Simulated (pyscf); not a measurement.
Hydrogen abstraction: `[CH3][Al]([CH3])[Cl]` + `[H]` [doublet] -> `[CH2][Al]([CH3])[Cl]` [doublet] + `[H][H]`

Gas phase, doublet surface, charge 0. Bonds broken: C1–H5. Bonds formed: H5–H6. Optimised with ωB97X-D3(BJ)/def2-SVP in PySCF.

Transition state (Å):

```xyz
11

C     -0.2779     1.0595     1.2890
Al    -1.7111     0.3134     0.2245
C     -1.5073    -1.0514    -1.1424
Cl    -3.6349     1.1346     0.5267
H      0.1879     2.0585     0.5208
H      0.6150     2.7933     0.0789
H      0.6449     0.4752     1.4271
H     -2.1979    -1.8936    -0.9659
H     -1.7595    -0.6447    -2.1371
H     -0.4831    -1.4550    -1.1932
H     -0.5286     1.6154     2.2046
```

One imaginary mode, 1474i cm⁻¹; descent along it reached the two sides named.

| bond | change | reactant side (Å) | saddle | product side |
|---|---|---|---|---|
| C1–H5 | breaks | 1.104 | 1.344 | 3.1 |
| H5–H6 | forms | 3.2 | 0.958 | 0.763 |

Electronic energies relative to the separated reactants (eV):

| level | barrier | reaction energy | reverse barrier |
|---|---|---|---|
| ωB97X-D3(BJ)/def2-TZVP | 0.42 | -0.14 | 0.56 |
| PBE/def2-TZVP | 0.21 | -0.08 | 0.29 |
| r²SCAN/def2-TZVP | 0.14 | -0.28 | 0.43 |
| B3LYP-D3(BJ)/def2-TZVP | 0.18 | -0.28 | 0.47 |
| PBE0-D3(BJ)/def2-TZVP | 0.31 | -0.08 | 0.39 |
| M06-2X/def2-TZVP | 0.48 | -0.16 | 0.64 |
| ωB97M-D3(BJ)/def2-TZVP | 0.42 | -0.13 | 0.56 |
| HF/def2-TZVP | 0.86 | -0.27 | 1.13 |

With ωB97M-D3(BJ)/def2-TZVP energies and thermal terms (ideal gas, 1 atm, RRHO with modes under 100 cm⁻¹ raised to 100, one conformer, R ln 2 for chiral ones without a mode under 150 cm⁻¹), in eV. The symmetry number 2 of `[CH3][Al]([CH3])[Cl]` is in effect left out, which raises ΔG‡ and ΔG by RT ln 2. That molecule's geometry also keeps a soft imaginary mode of 28i cm⁻¹, so its entropy is rough:

| T (K) | ΔH‡ | ΔG‡ | ΔH | ΔG |
|---|---|---|---|---|
| 298 | 0.32 | 0.63 | -0.18 | -0.23 |
| 600 | 0.31 | 0.94 | -0.17 | -0.28 |
| 900 | 0.30 | 1.27 | -0.18 | -0.33 |
| 1200 | 0.30 | 1.59 | -0.20 | -0.38 |

This is the saddle that the search found; another between the same sides may lie lower. The angle at the transferred H is 171°.
